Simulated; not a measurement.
C3H5NO can be A, `OC1=NCC1`, or B, `CC(O)C#N`.

Program: an electronic-structure code. Geometries: PBE0-D4/def2-TZVP. ΔE: electronic, gas phase. CBS: MP2 limit from def2 TZ/QZ plus the TZ coupled-cluster correction, frozen cores. DFT in def2-TZVPP. One conformer a species, not always the lowest.

Task: Which isomer does CCSD(T)/CBS put lower? Give the gap. (An estimate is asked.)

Result: Computed: B, by 13.7 kcal/mol.

Task: Give E(B) − E(A) in kcal/mol with B2PLYP, PBE-D4, MP2/def2-TZVPP, CCSD/def2-TZVPP, ωB97M-V, BLYP-D4, CCSD(T)/def2-TZVPP. (Estimate.)

Result: Computed: B2PLYP -14.8, PBE-D4 -6.6, MP2/def2-TZVPP -15.0, CCSD/def2-TZVPP -15.1, ωB97M-V -11.2, BLYP-D4 -14.0, CCSD(T)/def2-TZVPP -14.4. None reverses the order clearly.

Task: Does the order hold for the free energy at 298.15 K (harmonic terms from PBE0-D4)? (An estimate is asked.)

Result: Computed: Yes: G(B) − G(A) = -15.8 kcal/mol, for one conformer each.

Largest T1 diagnostic: 0.012.

From BLYP to BHLYP (50 % exact exchange), in def2-TZVPP and without D4, E(B) − E(A) moves by +1.3 kcal/mol. At CCSD(T), def2-SVP lies −1.2 kcal/mol from the extrapolated value and def2-TZVPP −0.8 kcal/mol.

Wall times of runs on species here (10 atoms): BLYP-D4/def2-TZVPP single point (2 runs), 1.4 to 2.8 s each; PBE0-D4/def2-TZVP vibrational analysis (2 runs), 94 s to 3 min each. They ran on 2 to 4 threads of Arm Neoverse V1 or Intel Xeon Platinum 8375C. The hosts were shared, so the times are rough. The program was a development build.
